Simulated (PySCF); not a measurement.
# CBrClO, a complex of two parts: interaction energy, part 2 of 3

PySCF 2.14.0. Atoms count from 0, parts from 1. The steps go on from the part before.

### Step 5. Coupled-cluster interaction energy: CCSD(T) and MP2, 4.05 Å

The job: settings as JSON, then the geometry in Å.

```
{"job": {"kind": "intercc", "basis": "aug-cc-pVDZ", "basis_mid": "aug-cc-pVTZ", "basis_large": "aug-cc-pVQZ"}, "charge": 0, "multiplicity": 1, "parts": [{"atoms": "0-1", "charge": 0, "multiplicity": 1}, {"atoms": "2-3", "charge": 0, "multiplicity": 1}]}
Br     1.010806    -0.076239    -0.408214
Cl    -1.100624    -0.106613    -0.128174
C     -0.524836    -0.002829     3.883192
O      0.429559     0.590018     3.869696
```

With the program's defaults for keys left out, this is: CCSD(T)/aug-cc-pVDZ and MP2/aug-cc-pVTZ, aug-cc-pVQZ counterpoise interaction energy, frozen core, gas phase.

Standard output:

```text
part 1, own basis, geometry of the cluster: E = -3031.9584618166 (as before)

part 2, own basis, geometry of the cluster: E = -112.7818563715 (as before)

part 1, own basis, relaxed alone: E = -3031.9584619231 (as before)

part 2, own basis, relaxed alone: E = -112.7818715198 (as before)

cluster
final grid: 6248 points
cycle   1  E = -3144.7402585730  dE = -8.121e-05  |g| = 2.290e-03  |ddm| = 8.881e-02
cycle   2  E = -3144.7402611339  dE = -2.561e-06  |g| = 7.102e-04  |ddm| = 1.148e-02
cycle   3  E = -3144.7402613657  dE = -2.317e-07  |g| = 3.705e-04  |ddm| = 2.015e-03
cycle   4  E = -3144.7402614181  dE = -5.248e-08  |g| = 1.293e-04  |ddm| = 8.313e-04
cycle   5  E = -3144.7402614279  dE = -9.735e-09  |g| = 6.142e-05  |ddm| = 2.890e-04
cycle   6  E = -3144.7402614310  dE = -3.125e-09  |g| = 2.109e-05  |ddm| = 2.047e-04
cycle   7  E = -3144.7402614314  dE = -4.279e-10  |g| = 9.106e-06  |ddm| = 7.352e-05
converged SCF energy = -3144.7402614314

part 1 in the basis of the cluster
final grid: 6248 points
cycle   1  E = -3031.9584941894  dE = -3.539e-05  |g| = 1.032e-03  |ddm| = 7.210e-02
cycle   2  E = -3031.9584946995  dE = -5.101e-07  |g| = 1.420e-04  |ddm| = 8.600e-03
cycle   3  E = -3031.9584947117  dE = -1.215e-08  |g| = 1.249e-05  |ddm| = 1.398e-03
cycle   4  E = -3031.9584947117  dE = -6.366e-11  |g| = 4.637e-06  |ddm| = 6.992e-05
converged SCF energy = -3031.9584947117

part 2 in the basis of the cluster
final grid: 6248 points
cycle   1  E = -112.7818737504  dE = -1.720e-05  |g| = 7.793e-04  |ddm| = 4.818e-02
cycle   2  E = -112.7818740487  dE = -2.983e-07  |g| = 1.185e-04  |ddm| = 6.036e-03
cycle   3  E = -112.7818740572  dE = -8.448e-09  |g| = 1.218e-05  |ddm| = 1.059e-03
cycle   4  E = -112.7818740572  dE = -4.542e-11  |g| = 8.784e-06  |ddm| = 4.906e-05
converged SCF energy = -112.7818740572

Interaction energy (kcal/mol)
  counterpoise       -0.560
  uncorrected        -0.798
  dispersion part     0.000
  deformation        -0.007
  binding            -0.567

Decomposition of the uncorrected value (kcal/mol)
  electrostatic      -0.115
  Pauli               0.202
  orbital            -0.053
  dispersion          0.000
  correlation        -0.831

Charge of each part in the cluster: 0.000 -0.000
part 1, own basis, geometry of the cluster: E = -3031.9651013874 (as before)

part 2, own basis, geometry of the cluster: E = -112.7894799952 (as before)

part 1, own basis, relaxed alone: E = -3031.9651021324 (as before)

part 2, own basis, relaxed alone: E = -112.7894966793 (as before)

cluster
final grid: 6248 points
cycle   1  E = -3144.7544850464  dE = -5.093e-05  |g| = 2.163e-03  |ddm| = 9.574e-02
cycle   2  E = -3144.7544872050  dE = -2.159e-06  |g| = 7.374e-04  |ddm| = 1.092e-02
cycle   3  E = -3144.7544874310  dE = -2.260e-07  |g| = 3.498e-04  |ddm| = 1.883e-03
cycle   4  E = -3144.7544874858  dE = -5.474e-08  |g| = 1.321e-04  |ddm| = 9.203e-04
cycle   5  E = -3144.7544874952  dE = -9.389e-09  |g| = 5.995e-05  |ddm| = 2.806e-04
cycle   6  E = -3144.7544874981  dE = -2.904e-09  |g| = 2.241e-05  |ddm| = 1.983e-04
cycle   7  E = -3144.7544874985  dE = -4.466e-10  |g| = 9.333e-06  |ddm| = 8.290e-05
converged SCF energy = -3144.7544874985

part 1 in the basis of the cluster
final grid: 6248 points
cycle   1  E = -3031.9651089081  dE = -9.817e-06  |g| = 5.568e-04  |ddm| = 7.077e-02
cycle   2  E = -3031.9651090561  dE = -1.480e-07  |g| = 7.885e-05  |ddm| = 7.372e-03
cycle   3  E = -3031.9651090596  dE = -3.504e-09  |g| = 7.021e-06  |ddm| = 1.101e-03
cycle   4  E = -3031.9651090596  dE = -6.366e-12  |g| = 2.933e-06  |ddm| = 4.779e-05
converged SCF energy = -3031.9651090596

part 2 in the basis of the cluster
final grid: 6248 points
cycle   1  E = -112.7894874931  dE = -7.333e-06  |g| = 4.763e-04  |ddm| = 5.844e-02
cycle   2  E = -112.7894875900  dE = -9.696e-08  |g| = 6.338e-05  |ddm| = 5.742e-03
cycle   3  E = -112.7894875922  dE = -2.148e-09  |g| = 7.440e-06  |ddm| = 7.754e-04
cycle   4  E = -112.7894875922  dE = -1.313e-11  |g| = 5.437e-06  |ddm| = 3.211e-05
converged SCF energy = -112.7894875922

Interaction energy (kcal/mol)
  counterpoise       -0.589
  uncorrected        -0.736
  dispersion part     0.000
  deformation        -0.004
  binding            -0.593

Decomposition of the uncorrected value (kcal/mol)
  electrostatic      -0.119
  Pauli               0.210
  orbital            -0.033
  dispersion          0.000
  correlation        -0.793

Charge of each part in the cluster: 0.000 -0.000
part 1 in the basis of the cluster: E(HF) = -3031.864431546  E2 = -0.285047816  E(CCSD corr) = -0.307151955  (T) = -0.009037373
part 2 in the basis of the cluster: E(HF) = -112.755082625  E2 = -0.298490610  E(CCSD corr) = -0.305678283  (T) = -0.012184464
cluster: E(HF) = -3144.619450155  E2 = -0.584394364  E(CCSD corr) = -0.613482985  (T) = -0.021345394

Counterpoise interaction energy (kcal/mol)
  hf_small                   0.040
  mp2_small                 -0.497
  ccsd_small                -0.369
  ccsdt_small               -0.447
  hf_large                   0.069
  mp2_large                 -0.589
  hf_middle                  0.067
  mp2_middle                -0.560
  scs_mp2_large             -0.431
  mp2_limit                 -0.611
  ccsdt_less_mp2             0.050
  ccsdt_limit_estimate      -0.561
  bsse_mp2_large             0.147
```

Run time: 5.5 min. Hardware: 1 thread of Arm Neoverse N1, shared host; peak memory 1.5 GiB.

Contacts at this geometry (a selection, picked against the atoms' radii; other short pairs can be missing):

| atoms | distance (Å) | kind (by distance and angle) | angle (°) |
| --- | --- | --- | --- |
| Cl1···C2 | 4.05 | beyond van der Waals contact | – |

| method | interaction energy (kcal/mol) | from CCSD(T), limit estimate (kcal/mol) |
| --- | --- | --- |
| HF/aug-cc-pVDZ | 0.04 | +0.60 |
| MP2/aug-cc-pVDZ | -0.50 | +0.06 |
| CCSD/aug-cc-pVDZ | -0.37 | +0.19 |
| CCSD(T)/aug-cc-pVDZ | -0.45 | +0.11 |
| HF/aug-cc-pVQZ | 0.07 | +0.63 |
| MP2/aug-cc-pVQZ | -0.59 | -0.03 |
| SCS-MP2/aug-cc-pVQZ | -0.43 | +0.13 |
| MP2, extrapolated | -0.61 | -0.05 |
| CCSD(T), limit estimate | -0.56 | 0 |

### Step 6. Coupled-cluster interaction energy: CCSD(T) and MP2, 3.50 Å

Settings changed since step 5:

```diff
@@ -3,3 +3,3 @@
 Cl    -1.100624    -0.106613    -0.128174
-C     -0.524836    -0.002829     3.883192
-O      0.429559     0.590018     3.869696
+C     -0.603352    -0.016981     3.336187
+O      0.351043     0.575866     3.322691
```

With the program's defaults for keys left out, this is: CCSD(T)/aug-cc-pVDZ and MP2/aug-cc-pVTZ, aug-cc-pVQZ counterpoise interaction energy, frozen core, gas phase.

Standard output:

```text
part 1, own basis, geometry of the cluster: E = -3031.9584618166 (as before)

part 2, own basis, geometry of the cluster: E = -112.7818563715 (as before)

part 1, own basis, relaxed alone: E = -3031.9584619231 (as before)

part 2, own basis, relaxed alone: E = -112.7818715198 (as before)

cluster
final grid: 6248 points
cycle   1  E = -3144.7392191655  dE = -2.901e-04  |g| = 4.567e-03  |ddm| = 1.252e-01
cycle   2  E = -3144.7392322143  dE = -1.305e-05  |g| = 1.321e-03  |ddm| = 1.731e-02
cycle   3  E = -3144.7392334653  dE = -1.251e-06  |g| = 5.666e-04  |ddm| = 3.876e-03
cycle   4  E = -3144.7392336631  dE = -1.978e-07  |g| = 2.024e-04  |ddm| = 1.359e-03
cycle   5  E = -3144.7392337050  dE = -4.196e-08  |g| = 9.158e-05  |ddm| = 6.837e-04
cycle   6  E = -3144.7392337126  dE = -7.542e-09  |g| = 3.684e-05  |ddm| = 3.102e-04
cycle   7  E = -3144.7392337138  dE = -1.237e-09  |g| = 1.776e-05  |ddm| = 1.234e-04
cycle   8  E = -3144.7392337141  dE = -3.183e-10  |g| = 7.877e-06  |ddm| = 6.067e-05
converged SCF energy = -3144.7392337141

part 1 in the basis of the cluster
final grid: 6248 points
cycle   1  E = -3031.9585156323  dE = -5.806e-05  |g| = 1.512e-03  |ddm| = 9.486e-02
cycle   2  E = -3031.9585166183  dE = -9.860e-07  |g| = 2.288e-04  |ddm| = 1.169e-02
cycle   3  E = -3031.9585166457  dE = -2.742e-08  |g| = 2.071e-05  |ddm| = 2.054e-03
cycle   4  E = -3031.9585166459  dE = -2.156e-10  |g| = 7.369e-06  |ddm| = 1.095e-04
converged SCF energy = -3031.9585166459

part 2 in the basis of the cluster
final grid: 6248 points
cycle   1  E = -112.7818859900  dE = -2.920e-05  |g| = 1.013e-03  |ddm| = 6.001e-02
cycle   2  E = -112.7818864345  dE = -4.445e-07  |g| = 1.459e-04  |ddm| = 7.296e-03
cycle   3  E = -112.7818864463  dE = -1.182e-08  |g| = 1.729e-05  |ddm| = 1.246e-03
cycle   4  E = -112.7818864464  dE = -8.387e-11  |g| = 1.246e-05  |ddm| = 6.979e-05
converged SCF energy = -112.7818864464

Interaction energy (kcal/mol)
  counterpoise       -0.700
  uncorrected        -1.115
  dispersion part     0.000
  deformation        -0.007
  binding            -0.708

Decomposition of the uncorrected value (kcal/mol)
  electrostatic      -0.516
  Pauli               1.385
  orbital            -0.191
  dispersion          0.000
  correlation        -1.793

Charge of each part in the cluster: 0.001 -0.001
part 1, own basis, geometry of the cluster: E = -3031.9651013874 (as before)

part 2, own basis, geometry of the cluster: E = -112.7894799952 (as before)

part 1, own basis, relaxed alone: E = -3031.9651021324 (as before)

part 2, own basis, relaxed alone: E = -112.7894966793 (as before)

cluster
final grid: 6248 points
cycle   1  E = -3144.7534278895  dE = -2.658e-04  |g| = 4.754e-03  |ddm| = 1.308e-01
cycle   2  E = -3144.7534419835  dE = -1.409e-05  |g| = 1.447e-03  |ddm| = 1.649e-02
cycle   3  E = -3144.7534433720  dE = -1.388e-06  |g| = 6.176e-04  |ddm| = 3.789e-03
cycle   4  E = -3144.7534435992  dE = -2.272e-07  |g| = 2.105e-04  |ddm| = 1.562e-03
cycle   5  E = -3144.7534436418  dE = -4.262e-08  |g| = 9.810e-05  |ddm| = 6.888e-04
cycle   6  E = -3144.7534436506  dE = -8.813e-09  |g| = 3.602e-05  |ddm| = 3.777e-04
cycle   7  E = -3144.7534436518  dE = -1.236e-09  |g| = 1.695e-05  |ddm| = 1.314e-04
cycle   8  E = -3144.7534436521  dE = -2.888e-10  |g| = 8.333e-06  |ddm| = 6.445e-05
converged SCF energy = -3144.7534436521

part 1 in the basis of the cluster
final grid: 6248 points
cycle   1  E = -3031.9651123416  dE = -1.399e-05  |g| = 6.667e-04  |ddm| = 8.996e-02
cycle   2  E = -3031.9651125498  dE = -2.082e-07  |g| = 9.549e-05  |ddm| = 9.799e-03
cycle   3  E = -3031.9651125550  dE = -5.171e-09  |g| = 9.297e-06  |ddm| = 1.529e-03
cycle   4  E = -3031.9651125550  dE = -3.547e-11  |g| = 3.854e-06  |ddm| = 6.808e-05
converged SCF energy = -3031.9651125550

part 2 in the basis of the cluster
final grid: 6248 points
cycle   1  E = -112.7894942534  dE = -1.386e-05  |g| = 6.761e-04  |ddm| = 7.505e-02
cycle   2  E = -112.7894944212  dE = -1.678e-07  |g| = 8.414e-05  |ddm| = 7.548e-03
cycle   3  E = -112.7894944246  dE = -3.317e-09  |g| = 9.704e-06  |ddm| = 1.004e-03
cycle   4  E = -112.7894944246  dE = -2.086e-11  |g| = 7.056e-06  |ddm| = 3.907e-05
converged SCF energy = -112.7894944246

Interaction energy (kcal/mol)
  counterpoise       -0.795
  uncorrected        -1.053
  dispersion part     0.000
  deformation        -0.004
  binding            -0.800

Decomposition of the uncorrected value (kcal/mol)
  electrostatic      -0.535
  Pauli               1.424
  orbital            -0.177
  dispersion          0.000
  correlation        -1.765

Charge of each part in the cluster: 0.001 -0.001
part 1 in the basis of the cluster: E(HF) = -3031.864569706  E2 = -0.285317793  E(CCSD corr) = -0.307429558  (T) = -0.009065871
part 2 in the basis of the cluster: E(HF) = -112.755123485  E2 = -0.298575312  E(CCSD corr) = -0.305759441  (T) = -0.012198629
cluster: E(HF) = -3144.618594814  E2 = -0.585779067  E(CCSD corr) = -0.614613652  (T) = -0.021538177

Counterpoise interaction energy (kcal/mol)
  hf_small                   0.689
  mp2_small                 -0.494
  ccsd_small                -0.205
  ccsdt_small               -0.377
  hf_large                   0.730
  mp2_large                 -0.795
  hf_middle                  0.734
  mp2_middle                -0.701
  scs_mp2_large             -0.433
  mp2_limit                 -0.862
  ccsdt_less_mp2             0.118
  ccsdt_limit_estimate      -0.744
  bsse_mp2_large             0.257
```

Run time: 5.6 min. Hardware: 1 thread of Arm Neoverse N1, shared host; peak memory 1.5 GiB.

Contacts at this geometry (a selection, picked against the atoms' radii; other short pairs can be missing):

| atoms | distance (Å) | kind (by distance and angle) | angle (°) |
| --- | --- | --- | --- |
| Cl1···C2 | 3.50 | at van der Waals distance | – |

Differences are taken before rounding.

| method | interaction energy (kcal/mol) | from CCSD(T), limit estimate (kcal/mol) |
| --- | --- | --- |
| HF/aug-cc-pVDZ | 0.69 | +1.43 |
| MP2/aug-cc-pVDZ | -0.49 | +0.25 |
| CCSD/aug-cc-pVDZ | -0.20 | +0.54 |
| CCSD(T)/aug-cc-pVDZ | -0.38 | +0.37 |
| HF/aug-cc-pVQZ | 0.73 | +1.47 |
| MP2/aug-cc-pVQZ | -0.80 | -0.05 |
| SCS-MP2/aug-cc-pVQZ | -0.43 | +0.31 |
| MP2, extrapolated | -0.86 | -0.12 |
| CCSD(T), limit estimate | -0.74 | 0 |

### Step 7. Coupled-cluster interaction energy: CCSD(T) and MP2, 4.61 Å

Settings changed since step 6:

```diff
@@ -3,3 +3,3 @@
 Cl    -1.100624    -0.106613    -0.128174
-C     -0.603352    -0.016981     3.336187
-O      0.351043     0.575866     3.322691
+C     -0.446319     0.011323     4.430196
+O      0.508076     0.604170     4.416700
```

Level: CCSD(T)/aug-cc-pVDZ and MP2/aug-cc-pVTZ, aug-cc-pVQZ counterpoise interaction energy, frozen core, gas phase.

Standard output:

```text
part 1, own basis, geometry of the cluster: E = -3031.9584618166 (as before)

part 2, own basis, geometry of the cluster: E = -112.7818563715 (as before)

part 1, own basis, relaxed alone: E = -3031.9584619231 (as before)

part 2, own basis, relaxed alone: E = -112.7818715198 (as before)

cluster
final grid: 6248 points
cycle   1  E = -3144.7403845206  dE = -3.548e-05  |g| = 1.466e-03  |ddm| = 7.604e-02
cycle   2  E = -3144.7403854683  dE = -9.477e-07  |g| = 4.919e-04  |ddm| = 8.909e-03
cycle   3  E = -3144.7403855532  dE = -8.482e-08  |g| = 2.532e-04  |ddm| = 1.349e-03
cycle   4  E = -3144.7403855735  dE = -2.034e-08  |g| = 7.965e-05  |ddm| = 5.664e-04
cycle   5  E = -3144.7403855769  dE = -3.403e-09  |g| = 3.448e-05  |ddm| = 1.774e-04
cycle   6  E = -3144.7403855779  dE = -1.038e-09  |g| = 1.225e-05  |ddm| = 1.195e-04
cycle   7  E = -3144.7403855781  dE = -1.401e-10  |g| = 5.112e-06  |ddm| = 4.294e-05
converged SCF energy = -3144.7403855781

part 1 in the basis of the cluster
final grid: 6248 points
cycle   1  E = -3031.9584780934  dE = -1.826e-05  |g| = 7.022e-04  |ddm| = 6.310e-02
cycle   2  E = -3031.9584783821  dE = -2.887e-07  |g| = 1.043e-04  |ddm| = 6.800e-03
cycle   3  E = -3031.9584783903  dE = -8.126e-09  |g| = 8.834e-06  |ddm| = 1.033e-03
cycle   4  E = -3031.9584783903  dE = -5.639e-11  |g| = 2.701e-06  |ddm| = 4.904e-05
converged SCF energy = -3031.9584783903

part 2 in the basis of the cluster
final grid: 6248 points
cycle   1  E = -112.7818673857  dE = -1.092e-05  |g| = 5.933e-04  |ddm| = 4.130e-02
cycle   2  E = -112.7818675671  dE = -1.814e-07  |g| = 8.685e-05  |ddm| = 5.109e-03
cycle   3  E = -112.7818675718  dE = -4.699e-09  |g| = 7.659e-06  |ddm| = 8.582e-04
cycle   4  E = -112.7818675718  dE = -2.220e-11  |g| = 5.367e-06  |ddm| = 3.548e-05
converged SCF energy = -112.7818675718

Interaction energy (kcal/mol)
  counterpoise       -0.315
  uncorrected        -0.448
  dispersion part     0.000
  deformation        -0.007
  binding            -0.322

Decomposition of the uncorrected value (kcal/mol)
  electrostatic      -0.049
  Pauli               0.029
  orbital            -0.023
  dispersion          0.000
  correlation        -0.405

Charge of each part in the cluster: 0.000 -0.000
part 1, own basis, geometry of the cluster: E = -3031.9651013874 (as before)

part 2, own basis, geometry of the cluster: E = -112.7894799952 (as before)

part 1, own basis, relaxed alone: E = -3031.9651021324 (as before)

part 2, own basis, relaxed alone: E = -112.7894966793 (as before)

cluster
final grid: 6248 points
cycle   1  E = -3144.7546270171  dE = -1.707e-05  |g| = 1.309e-03  |ddm| = 7.128e-02
cycle   2  E = -3144.7546276329  dE = -6.158e-07  |g| = 4.994e-04  |ddm| = 7.718e-03
cycle   3  E = -3144.7546277086  dE = -7.568e-08  |g| = 2.183e-04  |ddm| = 1.184e-03
cycle   4  E = -3144.7546277269  dE = -1.834e-08  |g| = 8.182e-05  |ddm| = 5.702e-04
cycle   5  E = -3144.7546277305  dE = -3.554e-09  |g| = 3.225e-05  |ddm| = 1.905e-04
cycle   6  E = -3144.7546277313  dE = -8.495e-10  |g| = 1.272e-05  |ddm| = 1.081e-04
converged SCF energy = -3144.7546277313

part 1 in the basis of the cluster
final grid: 6248 points
cycle   1  E = -3031.9651065476  dE = -6.732e-06  |g| = 4.177e-04  |ddm| = 5.712e-02
cycle   2  E = -3031.9651066361  dE = -8.845e-08  |g| = 5.418e-05  |ddm| = 5.704e-03
cycle   3  E = -3031.9651066379  dE = -1.793e-09  |g| = 4.608e-06  |ddm| = 8.007e-04
cycle   4  E = -3031.9651066379  dE = -3.638e-12  |g| = 1.911e-06  |ddm| = 3.358e-05
converged SCF energy = -3031.9651066379

part 2 in the basis of the cluster
final grid: 6248 points
cycle   1  E = -112.7894838539  dE = -3.776e-06  |g| = 3.325e-04  |ddm| = 4.053e-02
cycle   2  E = -112.7894839084  dE = -5.448e-08  |g| = 4.695e-05  |ddm| = 4.205e-03
cycle   3  E = -112.7894839097  dE = -1.310e-09  |g| = 5.821e-06  |ddm| = 6.183e-04
cycle   4  E = -112.7894839097  dE = -8.185e-12  |g| = 4.157e-06  |ddm| = 2.378e-05
converged SCF energy = -112.7894839097

Interaction energy (kcal/mol)
  counterpoise       -0.324
  uncorrected        -0.417
  dispersion part     0.000
  deformation        -0.004
  binding            -0.329

Decomposition of the uncorrected value (kcal/mol)
  electrostatic      -0.049
  Pauli               0.030
  orbital            -0.011
  dispersion          0.000
  correlation        -0.387

Charge of each part in the cluster: 0.000 -0.000
part 1 in the basis of the cluster: E(HF) = -3031.864392829  E2 = -0.284934519  E(CCSD corr) = -0.307038441  (T) = -0.009025446
part 2 in the basis of the cluster: E(HF) = -112.755065468  E2 = -0.298458436  E(CCSD corr) = -0.305648491  (T) = -0.012179776
cluster: E(HF) = -3144.619521674  E2 = -0.583795144  E(CCSD corr) = -0.612992305  (T) = -0.021263144

Counterpoise interaction energy (kcal/mol)
  hf_small                  -0.040
  mp2_small                 -0.292
  ccsd_small                -0.231
  ccsdt_small               -0.268
  hf_large                  -0.023
  mp2_large                 -0.325
  hf_middle                 -0.025
  mp2_middle                -0.315
  scs_mp2_large             -0.251
  mp2_limit                 -0.333
  ccsdt_less_mp2             0.024
  ccsdt_limit_estimate      -0.308
  bsse_mp2_large             0.092
```

Wall time 5.4 min (1 thread of Arm Neoverse N1, shared host); peak memory 1.5 GiB.

Contacts at this geometry (a selection, picked against the atoms' radii; other short pairs can be missing):

| atoms | distance (Å) | kind (by distance and angle) | angle (°) |
| --- | --- | --- | --- |
| Cl1···C2 | 4.61 | beyond van der Waals contact | – |

Differences are taken before rounding.

| method | interaction energy (kcal/mol) | from CCSD(T), limit estimate (kcal/mol) |
| --- | --- | --- |
| HF/aug-cc-pVDZ | -0.04 | +0.27 |
| MP2/aug-cc-pVDZ | -0.29 | +0.02 |
| CCSD/aug-cc-pVDZ | -0.23 | +0.08 |
| CCSD(T)/aug-cc-pVDZ | -0.27 | +0.04 |
| HF/aug-cc-pVQZ | -0.02 | +0.28 |
| MP2/aug-cc-pVQZ | -0.32 | -0.02 |
| SCS-MP2/aug-cc-pVQZ | -0.25 | +0.06 |
| MP2, extrapolated | -0.33 | -0.02 |
| CCSD(T), limit estimate | -0.31 | 0 |

(Part 2 of 3 ends here.)
